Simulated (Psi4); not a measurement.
# SiH4S2 (SMILES S[SiH2]S) at TPSS/def2-SVPD

Aim: the vertical electron affinity of SiH4S2 at TPSS/def2-SVPD, from 2 runs. 

The calculation is run with Psi4 1.11.

2 further runs of the same task are left out: 2 set aside as unsound or not needed.

### 1 The system as given

SiH4S2 has 7 atoms, charge 0, and is taken as a singlet. As SMILES, `S[SiH2]S`. The coordinates come from a PBE0-D4/def2-TZVP relaxation. This is one conformer, not always the lowest.

Bond lengths: S1–Si2 2.137 Å, Si2–S3 2.126 Å, S1–H4 1.345 Å, Si2–H5 1.484 Å, Si2–H6 1.482 Å, S3–H7 1.344 Å. Angles: S1–Si2–S3 108.8°, S1–Si2–H5 108.3°, S1–Si2–H6 113.2°, S3–Si2–H5 113.0°, S3–Si2–H6 104.0°, Si2–S1–H4 93.8°, Si2–S3–H7 94.4°, H5–Si2–H6 109.7°.

### 2 Energy and gradient at TPSS/def2-SVPD

Input file calc.inp:

```
memory 1.6 GB

molecule molecule1 {
  0 1
  S
  Si 1 2.13661
  S 2 2.126414 1 108.82691
  H 1 1.344751 2 93.84684 3 -155.99505
  H 2 1.483899 3 112.95356 1 -120.26021
  H 2 1.482442 5 109.73177 4 -107.49204
  H 3 1.344379 2 94.35795 6 -179.78206
  units angstrom
  symmetry c1
  no_reorient
  no_com
}

set {
  basis def2-SVPD
  puream true
  e_convergence 1e-09
  d_convergence 1e-08
  scf_type pk
  dft_radial_points 99
  dft_spherical_points 590
}

energy_value, wavefunction = gradient("tpss", return_wfn=True)
oeprop(wavefunction, "LOWDIN_CHARGES", "QUADRUPOLE", "MULLIKEN_CHARGES")
print_variables()
```

Started as:

```sh
$ psi4 calc.inp calc.out -n 1
```

calc.out:

```text
[...]
  Running in c1 symmetry.
[...]
  Nuclear repulsion =  195.375249113724919
[...]
  Multiplicity = 1
[...]
  Nalpha       = 25
  Nbeta        = 25
[...]
    Number of basis functions: 110
[...]
   @RKS iter   1: -1087.97556406817330   -6.33929e-02   3.72613e-03 DIIS/ADIIS
[...]
   @RKS iter  11: -1088.07914453227295   -2.61480e-11   7.58058e-09 DIIS
[...]
    Orbital Energies [Eh]
    ---------------------
    Doubly Occupied:
       1A    -88.360010     2A    -88.358179     3A    -65.723820
       4A     -7.756938     5A     -7.754985     6A     -5.743364
       7A     -5.741569     8A     -5.739872     9A     -5.737905
      10A     -5.734175    11A     -5.732145    12A     -5.162820
      13A     -3.543423    14A     -3.541483    15A     -3.539429
      16A     -0.706891    17A     -0.681679    18A     -0.492964
      19A     -0.399320    20A     -0.394502    21A     -0.339969
      22A     -0.314043    23A     -0.313212    24A     -0.250113
      25A     -0.239467
[...]
  @RKS Final Energy: -1088.07914453227295
   => Energetics <=
    Nuclear Repulsion Energy =            195.3752491137249194
    One-Electron Energy =               -1892.0354895243608553
    Two-Electron Energy =                 682.4150417934959023
    DFT Exchange-Correlation Energy =     -73.8339459151329294
    Empirical Dispersion Energy =           0.0000000000000000
    VV10 Nonlocal Energy =                  0.0000000000000000
    Total Energy =                      -1088.0791445322729487
[...]
  -Total Gradient:
     Atom            X                  Y                   Z
    ------   -----------------  -----------------  -----------------
       1        0.002790580775     0.005891331424     0.008594595136
       2        0.000762201275    -0.007592812275    -0.006069920519
       3        0.005439983850     0.007053776167    -0.005752374703
       4       -0.003016153111    -0.006560350406     0.001476239643
       5       -0.001320264959    -0.000819380815    -0.000382054764
       6        0.001325138028    -0.000505764327    -0.000603440151
       7       -0.005966141138     0.002531557175     0.002733010172
[...]
 Multipole Moments:
 ------------------------------------------------------------------------------------
     Multipole            Electronic (a.u.)      Nuclear  (a.u.)        Total (a.u.)
 ------------------------------------------------------------------------------------
 L = 1.  Multiply by 2.5417464519 to convert [e a0] to [Debye]
 Dipole X            :         -1.0949753            1.4755101            0.3805348
 Dipole Y            :         -2.3122223            2.7292090            0.4169866
 Dipole Z            :         -0.7836443            0.8173600            0.0337157
 Magnitude           :                                                    0.5655275
 L = 2.  Multiply by 1.3450342976 to convert [e a0^2] to [Debye ang]
 Quadrupole XX       :        -47.2069212           16.0866281          -31.1202931
 Quadrupole XY       :          2.3238966           -2.6707946           -0.3468980
[...]
  Mulliken Charges: (a.u.)
   Center  Symbol    Alpha    Beta     Spin     Total
       1     S     8.27606  8.27606  0.00000 -0.55213
       2    SI     6.85467  6.85467  0.00000  0.29067
       3     S     8.30520  8.30520  0.00000 -0.61040
       4     H     0.35427  0.35427  0.00000  0.29146
       5     H     0.42978  0.42978  0.00000  0.14044
       6     H     0.43959  0.43959  0.00000  0.12083
       7     H     0.34044  0.34044  0.00000  0.31912
   Total alpha = 25.00000, Total beta = 25.00000, Total charge = -0.00000
  Lowdin Charges: (a.u.)
[...]
```

Run time: 81 s. Hardware: 1 thread of Intel Xeon Platinum 8488C (Sapphire Rapids), shared host; peak memory 0.54 GiB.

### 3 The doublet anion: a single-point energy at UTPSS/def2-SVPD

Input file h4s2si.json:

```json
{
 "schema_name": "qcschema_input",
 "schema_version": 1,
 "molecule": {
  "schema_name": "qcschema_molecule",
  "schema_version": 2,
  "symbols": ["S", "Si", "S", "H", "H", "H", "H"],
  "geometry": [-2.72290637, -1.77653153, -1.02971177, 0.00056692, 0.79916518, 0.47054181, 2.94948454, -1.30145438, 2.21362518, -3.58783402, -0.12396603, -2.75559863, 0.90952518, 2.43283341, -1.61949529, -1.01194834, 2.38974766, 2.54243753, 3.57876333, -2.54829568, 0.09146274],
  "molecular_charge": -1,
  "molecular_multiplicity": 2,
  "fix_symmetry": "c1",
  "fix_com": true,
  "fix_orientation": true
 },
 "driver": "energy",
 "model": {
  "method": "tpss",
  "basis": "def2-SVPD"
 },
 "keywords": {
  "reference": "uks",
  "puream": true,
  "e_convergence": 1e-09,
  "d_convergence": 1e-08,
  "scf_type": "pk",
  "dft_radial_points": 99,
  "dft_spherical_points": 590,
  "maxiter": 200,
  "scf_properties": ["WIBERG_LOWDIN_INDICES", "MULLIKEN_CHARGES", "DIPOLE"]
 }
}
```

Started as:

```sh
$ psi4 --qcschema h4s2si.json -n 1 --memory 1600MB
```

stdout (excerpt; [...] marks lines left out):

```text
[...]
  Running in c1 symmetry.
[...]
  Nuclear repulsion =  195.375236198068677
[...]
  Multiplicity = 2
[...]
  Nalpha       = 26
  Nbeta        = 25
[...]
    Number of basis functions: 110
[...]
   @UKS iter   1: -1087.78761589583064    1.24555e-01   5.07619e-03 ADIIS/DIIS
[...]
   @UKS iter  21: -1088.03766847214365   -2.95586e-12   4.36507e-09 DIIS
[...]
   @S^2 Observed:                7.511455559E-01
[...]
  @UKS Final Energy: -1088.03766847214365
   => Energetics <=
    Nuclear Repulsion Energy =            195.3752361980686771
    One-Electron Energy =               -1900.4382674139087612
    Two-Electron Energy =                 691.0055881366372432
    DFT Exchange-Correlation Energy =     -73.9802253929407669
    Empirical Dispersion Energy =           0.0000000000000000
    VV10 Nonlocal Energy =                  0.0000000000000000
    Total Energy =                      -1088.0376684721436504
[...]
 Multipole Moments:
 ------------------------------------------------------------------------------------
     Multipole            Electronic (a.u.)      Nuclear  (a.u.)        Total (a.u.)
 ------------------------------------------------------------------------------------
 L = 1.  Multiply by 2.5417464519 to convert [e a0] to [Debye]
 Dipole X            :         -3.7892818            3.5216937           -0.2675881
 Dipole Y            :         36.9515784          -35.9091427            1.0424357
 Dipole Z            :        -23.5930528           23.7890063            0.1959534
 Magnitude           :                                                    1.0939257
[...]
  Mulliken Charges: (a.u.)
   Center  Symbol    Alpha    Beta     Spin     Total
       1     S     8.51640  8.29512  0.22128 -0.81153
       2    SI     7.35474  6.86601  0.48873 -0.22075
       3     S     8.50832  8.32506  0.18326 -0.83338
       4     H     0.38157  0.32179  0.05979  0.29664
       5     H     0.42609  0.42312  0.00297  0.15079
       6     H     0.45041  0.45649 -0.00607  0.09310
       7     H     0.36246  0.31242  0.05004  0.32512
   Total alpha = 26.00000, Total beta = 25.00000, Total charge = -1.00000
  Wiberg Bond Indices using Orthogonal Lowdin Orbitals:
[...]
```

The result, in JSON:

```text
{
 "driver": "energy",
 "model": {
  "method": "tpss",
  "basis": "def2-SVPD"
 },
 "success": true,
 "return_result": -1088.0376684721437,
 "properties": {
  "calcinfo_nbasis": 110,
  "calcinfo_nmo": 110,
  "calcinfo_nalpha": 26,
  "calcinfo_nbeta": 25,
  "calcinfo_natom": 7,
  "nuclear_repulsion_energy": 195.37523619806868,
  "return_energy": -1088.0376684721437,
  "scf_one_electron_energy": -1900.4382674139088,
  "scf_two_electron_energy": 691.0055881366372,
  "scf_xc_energy": -73.98022539294077,
  "scf_dipole_moment": [-0.26758807482790914, 1.0424357371637214, 0.19595344281545835],
  "scf_total_energy": -1088.0376684721437,
  "scf_iterations": 21
 }
}
```

Run time: 2.8 min. Hardware: 1 thread of Intel Xeon Platinum 8488C (Sapphire Rapids), shared host; peak memory 0.54 GiB.

### 4 Summary of results

Level: TPSS/def2-SVPD.

| quantity | value |
| --- | --- |
| singlet SiH4S2: total energy | -1088.07914 Eh |
| singlet SiH4S2: dipole moment | 1.44 D |
| singlet SiH4S2: HOMO energy | -6.52 eV |
| singlet SiH4S2: LUMO energy | -0.85 eV |
| singlet SiH4S2: HOMO–LUMO gap | 5.67 eV |
| singlet SiH4S2: largest force on an atom | 0.555 eV/Å |
| doublet anion: total energy | -1088.03767 Eh |
| doublet anion: HOMO energy (highest over α and β) | 2.86 eV |
| doublet anion: LUMO energy (lowest over α and β) | 3.12 eV |
| doublet anion: ⟨S²⟩ | 0.751 |
| vertical electron affinity (to the doublet anion) | -1.129 eV |

**Reading.** The anion lies 1.13 eV (26 kcal/mol) above the neutral: the electron isn't bound at this level, and such a value depends on the basis. The largest force (singlet SiH4S2) is 0.55 eV/Å: the shape isn't a stationary point for this species at this level. Mulliken charges (doublet anion) run from -0.83 on S3 to +0.33 on H7; in a basis this large or diffuse they mean little. The HOMO (doublet anion) lies at positive energy, 2.86 eV, as semi-local functionals often give for anions; only total energies tell whether the electron is bound.
